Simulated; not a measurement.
Method: B3LYP-D3(BJ)/def2-SVP // GFN2-xTB. Gas-phase values, no solvent. B3LYP has the VWN-RPA correlation part, as in Gaussian.

Reference species: C32 fullerene with 15 fused pentagon pairs (ring spiral 1 2 3 5 7 9 10 12 14 16 17 18) `c12c3c4c5c1c1c6c2c2c3c3c7c8c9c%10c%11c%12c%13c%10c%10c9c3c4c%10c5c%13c1c%12c6c(c%118)c27` (neutral, multiplicity 1).

The HOMO comes out as -6.48 eV, the HOMO–LUMO gap comes out as 2.44 eV and the dipole moment is 0.00 D.

After one change: the HOMO rises by 1.30 eV; the HOMO–LUMO gap drops by 0.77 eV; the dipole moment is nearly the same.

### Question
What was changed between the two runs? The new species is one of these.
A. C40 fullerene with 10 fused pentagon pairs (ring spiral 1 2 4 7 9 11 13 15 17 19 20 22)
B. C20 fullerene with 30 fused pentagon pairs (ring spiral 1 2 3 4 5 6 7 8 9 10 11 12)
C. C44 fullerene with 8 fused pentagon pairs (ring spiral 1 2 4 7 9 12 13 16 18 21 23 24)

### Answer
B, C20 fullerene with 30 fused pentagon pairs (ring spiral 1 2 3 4 5 6 7 8 9 10 11 12) `C12=C3C4=C5C6=C3C3=C1C1=C7C2=C4C2=C7C4=C1C3=C6C4=C52`
